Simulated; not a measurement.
`C/C(F)=C/F`, charge 0, multiplicity 1.

Task: Give a relaxed structure at PBE0-D4/def2-TZVP (the Gaussian-basis code of the program). (Best estimate.)

Result: Computed: 
Z-matrix (Å, degrees):
```
C
C 1 1.478
H 1 1.093 2 110.5
H 1 1.090 2 110.6 3 -120.4
H 1 1.093 2 110.5 3 119.3
F 2 1.339 1 114.4 3 -59.7
C 2 1.324 1 125.9 3 120.3
F 7 1.334 2 122.3 1 -180.0
H 7 1.081 2 123.1 1 -0.0
```
Point group Cs.
This is one stationary point; other conformers may exist.

Wall-clock time of a run on this molecule (9 atoms): PBE0-D4/def2-TZVP relaxation, 11 s. It ran on one NVIDIA H100 GPU, with 2 threads of AMD EPYC 7R13. The host and GPU were shared, so the time is rough. The program was a development build.
